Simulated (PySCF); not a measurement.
Screening by computed properties: pick the candidate that meets the target.

All species are isolated and taken at one optimised geometry, non-relativistic unless stated; the electronic structure was computed with PySCF and density fitting.

Dipoles, sizes and rotational constants follow the conformer. The torsions of the flexible species, by atom-mapped SMILES:
- `[NH2:1][C:2]([NH2:3])=[O:4]`: H–N1–C2–N3 -167°, H–N1–C2–N3 -19°, H–N3–C2–N1 -20°, H–N3–C2–N1 -167°
- `[CH3:1][O:2][C:3](=[O:4])[C:5]#[C:6][CH:7]([Cl:8])[Cl:9]`: C1–O2–C3–O4 0°
- `[CH2:1]=[CH:2][O:3][CH2:4][C@H:5]([Cl:6])[C:7](=[CH2:8])[CH3:9]`: C1–C2–O3–C4 2°, C2–O3–C4–C5 179°, O3–C4–C5–Cl6 -75°, C4–C5–C7–C8 -124°
- `[CH3:1][n:2]1[cH:3][cH:4][c:5]([CH:6]=[O:7])[n:8]1`: C4–C5–C6–O7 0°
- `[cH:1]1[cH:2][n+:3]([CH:4]2[CH2:5][CH2:6]2)[n:7][n:8]1[CH:9]1[CH2:10][CH2:11]1`: C2–N3–C4–C5 146°, N7–N8–C9–C10 -33°

The conformers of `CCC1=CC[C@H](Cl)CO1` and `CC1(C(=O)Cl)CCCC1` aren't listed.

(1) Wanted: dipole moment below 2 D (PBE0/pcSseg-1) and smallest rotational constant below 1 GHz (GFN2-xTB), at GFN2-xTB geometries. Which candidate meets both?
A. `COC(=O)C#CC(Cl)Cl`
B. `C=COC[C@H](Cl)C(=C)C`
C. `NC(N)=O`
D. `CN1C=CC(C=O)=N1`

(2) Wanted: HOMO–LUMO gap between 6.4 eV and 7.2 eV (PBE0/pcSseg-1) and HOMO energy below -8.4 eV (PBE0/pcSseg-1), at GFN2-xTB geometries. Which candidate meets both?
A. `c1c[n+](C2CC2)nn1C1CC1`
B. `NC(N)=O`
C. `ClC(=O)C1(CCCC1)C`
D. `COC(=O)C#CC(Cl)Cl`
E. `CCC1=CC[C@H](Cl)CO1`

## Answers

(1) A. Computed values:
```csv
species,dipole moment,smallest rotational constant
COC(=O)C#CC(Cl)Cl,1.32 D,0.417 GHz
C=COC[C@H](Cl)C(=C)C,2.37 D,0.667 GHz
NC(N)=O,4.14 D,5.481 GHz
CN1C=CC(C=O)=N1,5.59 D,1.119 GHz
```

(2) D. Computed values:
```csv
species,HOMO–LUMO gap,HOMO energy
c1c[n+](C2CC2)nn1C1CC1,6.25 eV,-11.96 eV
COC(=O)C#CC(Cl)Cl,6.54 eV,-8.54 eV
CCC1=CC[C@H](Cl)CO1,7.07 eV,-6.57 eV
ClC(=O)C1(CCCC1)C,7.41 eV,-8.31 eV
NC(N)=O,8.36 eV,-7.42 eV
```

Time and hardware: 7 timed runs behind this (PBE0/pcSseg-1 NMR shielding; inputs of 8 to 23 atoms) took 5.9 s to 2.9 min of wall time each (median 40 s), on one thread of Arm Neoverse V2 or Intel Xeon at 2.7 GHz (where recorded). Some hosts were shared with other jobs.
